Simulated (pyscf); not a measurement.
**Multi-bond step: `[OH][SiH]([F])[F]` + `[FH]` + `[OH2]` → `[F][SiH]([F])[F]` + `[OH2]` + `[OH2]`**

Gas phase, singlet surface, charge 0. Bonds broken: Si2–O4, H7–F8, H9–O10. Bonds formed: Si2–F8, O4–H9, H7–O10. Structures and frequencies: ωB97X-D3(BJ)/def2-SVP in PySCF.

Transition state (Å):

```xyz
11

F     -0.5917    -0.1173     1.5723
Si    -1.2858    -0.7453     0.1856
F     -1.2504    -1.6633    -1.1742
O     -2.0898     0.6647    -0.3057
H     -2.1145    -1.7013     0.9584
H     -2.5474     0.5683    -1.1495
H      0.4307     0.9209    -0.2063
F      0.4099    -0.1423    -0.5203
H     -0.8511     1.9433    -0.0092
O      0.1064     2.0490     0.2259
H      0.1023     1.8586     1.1807
```

One imaginary mode, 194i cm⁻¹; descent along it reached the two sides named, in the forms told below.

```csv
bond,change,reactant side (Å),saddle,product side
Si2–O4,breaks,1.618,1.696,1.872
H7–F8,breaks,0.968,1.109,2.8
H9–O10,breaks,0.966,0.992,1.525
Si2–F8,forms,3.5,1.933,1.639
O4–H9,forms,3.4,1.805,1.029
H7–O10,forms,1.547,1.251,0.969
```

Electronic energies relative to the separated reactants (kcal/mol):

```json
[
 {"level": "ωB97X-D3(BJ)/def2-TZVP", "barrier": "0.7", "reaction energy": "-8.0", "reverse barrier": "8.7"},
 {"level": "PBE/def2-TZVP", "barrier": "-2.1", "reaction energy": "-8.7", "reverse barrier": "6.5"},
 {"level": "r²SCAN/def2-TZVP", "barrier": "-4.0", "reaction energy": "-8.9", "reverse barrier": "4.9"},
 {"level": "B3LYP-D3(BJ)/def2-TZVP", "barrier": "0.7", "reaction energy": "-8.5", "reverse barrier": "9.1"},
 {"level": "PBE0-D3(BJ)/def2-TZVP", "barrier": "-1.6", "reaction energy": "-7.8", "reverse barrier": "6.2"},
 {"level": "M06-2X/def2-TZVP", "barrier": "-1.8", "reaction energy": "-7.7", "reverse barrier": "5.9"},
 {"level": "ωB97M-D3(BJ)/def2-TZVP", "barrier": "-0.1", "reaction energy": "-8.3", "reverse barrier": "8.3"},
 {"level": "HF/def2-TZVP", "barrier": "21.9", "reaction energy": "-8.8", "reverse barrier": "30.7"}
]
```

With ωB97M-D3(BJ)/def2-TZVP energies and thermal terms (ideal gas, 1 atm, RRHO with modes under 100 cm⁻¹ raised to 100, one conformer, R ln 2 for rigid chiral ones), in kcal/mol:

```
T (K)  ΔH‡   ΔG‡    ΔH    ΔG
-----  ---  ----  ----  ----
298    1.9  23.9  -7.8  -7.6
600    1.7  46.5  -8.4  -7.2
900    2.5  68.7  -8.9  -6.5
1200   3.9  90.6  -9.3  -5.6
```

On the reactant side the descent ends in a bound adduct, 20.7 kcal/mol under the separated species and 21.4 kcal/mol under the saddle at ωB97X-D3(BJ)/def2-TZVP. On the product side the descent ends in an adduct with a O–Si contact (not fully relaxed), 6.4 kcal/mol under the separated species and 15.1 kcal/mol under the saddle at ωB97X-D3(BJ)/def2-TZVP. At PBE, r²SCAN, PBE0-D3(BJ), M06-2X the saddle lies under the separated reactants, which points to a path from their complex (located at ωB97X-D3(BJ) alone). What is counted as broken (O–Si) persists as a longer contact in the product adduct; parting that adduct is a step of its own. One saddle was located; it need not be the lowest between these sides.
